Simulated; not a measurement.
# C3N (charge -1): harmonic frequencies at the relaxed geometry from a Python script

At which frequencies does C3N (charge -1) vibrate? The task is harmonic frequencies at the relaxed geometry, for C3N (charge -1). SMILES: [C-]#CC#N.

All numbers are computed with an electronic-structure code, driven from Python. Level of theory: PBE/cc-pVDZ.

### 1 Starting point

Bond lengths: C1–C2 1.547 Å, C2–C3 1.547 Å, C3–N4 1.161 Å. Angles: C1–C2–C3 180.0°, C2–C3–N4 180.0°.

The script holds or builds the structure itself.

### 2 Script

Contents of freq_c3n.py:

```python
# -*- coding: utf-8 -*-
"""Harmonic frequencies of C3N(-) at its relaxed geometry."""

import itertools
import logging
import sys
import warnings

import dft as az
from ase import Atoms
from ase.data import atomic_numbers, covalent_radii
import numpy as np

logging.basicConfig(stream=sys.stdout, format="%(levelname)s:%(name)s:%(message)s")
log = logging.getLogger("run")
log.setLevel(logging.INFO)

warnings.simplefilter("ignore", az.DeckWarning)

atoms = Atoms(["C", "C", "C", "N"], positions=[
    (2.2071, -0.005, -0.2722),
    (0.6719, -0.0015, -0.0829),
    (-0.8632, 0.002, 0.1064),
    (-2.0158, 0.0046, 0.2486),
])
mol = az.Crystal.molecule_from_ase(atoms)

calc = (
    mol.calculation()
    .basis(gaussian="cc-pVDZ")  # the orbital basis, by name
    .functional("pbe")
    .charge(-1)
)
symbols = [site.symbol for site in mol.cartesian_sites]
start = np.array([site.position_ang for site in mol.cartesian_sites], dtype=float)
report = calc.relax(force_tolerance=0.003).run(threads=1).report
end = np.array(report["positions_ang"])

# pairs closer than 1.2 times the sum of covalent radii, before or after
radius = [covalent_radii[atomic_numbers[s]] for s in symbols]
span = lambda where, i, j: np.linalg.norm(where[i] - where[j])
bonded = [(i, j) for i, j in itertools.combinations(range(len(symbols)), 2) if min(span(start, i, j), span(end, i, j)) < 1.2 * (radius[i] + radius[j])]
log.info("pair        before    after (A)")
for i, j in bonded:
    print(f"{symbols[i]}{i}-{symbols[j]}{j}".ljust(10), f"{span(start, i, j):8.4f} {span(end, i, j):8.4f}")

# frequencies need a stationary point, so they are taken at the relaxed geometry
minimum = az.Crystal.molecule()
for symbol, place in zip(symbols, end):
    minimum = minimum.atom(symbol, place.tolist())
vibrating = (
    minimum.calculation()
    .basis(gaussian="cc-pVDZ")  # the orbital basis, by name
    .functional("pbe")
    .charge(-1)
    .phonons(temperatures=(200, 600, 100))
)
vib = vibrating.run(threads=1).report["vibrations"]
sums = vib["harmonic_sums"]
modes = [m["omega_inv_cm"] for m in sums["modes_at_gamma"] if m["rigid_motion"] == "no"]
print("frequencies (1/cm):", " ".join(f"{w:.0f}" for w in modes))
print("imaginary modes:", sum(w < 0 for w in modes), " zero-point energy:", round(sums["zero_point_energy_ev"], 4), "eV")
log.info("T (K)   F_vib (eV)   S_vib (meV/K)   C_vib (meV/K)")
for row in zip(sums["temperatures_k"], sums["vibrational_free_energy_ev"], vib["entropy_ev_per_k"], vib["heat_capacity_ev_per_k"]):
    log.info(f"{row[0]:6.1f} {row[1]:11.4f} {1000 * row[2]:13.4f} {1000 * row[3]:15.4f}")
```

### 3 Launch

Run with:

```console
$ python freq_c3n.py
```

The log of the run:

```text
INFO:run:pair        before    after (A)
C0-C1        1.5468   1.2752
C1-C2        1.5467   1.3693
C2-N3        1.1613   1.1946
frequencies (1/cm): 247 247 576 576 888 1949 2200
imaginary modes: 0  zero-point energy: 0.4143 eV
INFO:run:T (K)   F_vib (eV)   S_vib (meV/K)   C_vib (meV/K)
INFO:run: 200.0      0.4074        0.1096          0.1878
INFO:run: 300.0      0.3917        0.2028          0.2718
INFO:run: 400.0      0.3670        0.2892          0.3284
INFO:run: 500.0      0.3342        0.3672          0.3706
INFO:run: 600.0      0.2939        0.4379          0.4049
```

Wall time 20 s (1 thread of Arm Neoverse V2, shared host); peak memory 0.18 GiB.

Lines on the test bed's own set-up are left out of the output.

A comment line of the script is reworded here; the code is as run.

### 4 What each run gave

One row for each of the 2 runs:

| run | kind of run | energy from run 1 (eV) | SCF cycles in all | CPU time (s) |
| --- | --- | --- | --- | --- |
| 1 | relaxation | 0.0000 | 71 | 5.9 |
| 2 | phonons | 0.0000 | 188 | 14 |

### 5 The relaxation of run 1, step by step

Step by step:

| step | E - E(step 1) (eV) | largest force component (eV/Å) |
| --- | --- | --- |
| 1 | 0.0000 | 9.3577 |
| 2 | -1.9808 | 4.1111 |
| 3 | -2.0335 | 5.5103 |
| 4 | -2.2678 | 0.7637 |
| 5 | -2.2725 | 0.0711 |
| 6 | -2.2726 | 0.0012 |

Step 1 is the start.

Before: Bond lengths: C1–C2 1.547 Å, C2–C3 1.547 Å, C3–N4 1.161 Å. Angles: C1–C2–C3 180.0°, C2–C3–N4 180.0°.

After: Bond lengths: C1–C2 1.275 Å, C2–C3 1.369 Å, C3–N4 1.195 Å. Angles: C1–C2–C3 180.0°, C2–C3–N4 180.0°.

### 6 Harmonic frequencies

Frequencies (cm⁻¹; negative: imaginary): 247, 247, 576, 576, 888, 1949, 2200.

### 7 Results

| quantity | value |
| --- | --- |
| runs compared | 2 |
| moves of the relaxation of run 1 | 5 |
| energy gained in run 1 | 2.273 eV |
| last largest force component of run 1 | 0.0012 eV/Å |
| highest frequency | 2200 cm⁻¹ |
| imaginary modes | 0 |
| zero-point energy | 0.414 eV |

Run 1: After 5 moves the largest shift is 0.284 Å, of atom 1 (C). All frequencies are real, so the geometry is a minimum. The values are harmonic; measured fundamentals also hold anharmonic shifts, mostly downward for stretches. The frequencies are harmonic and unscaled, in a modest basis. Anions want diffuse functions, which this basis lacks.
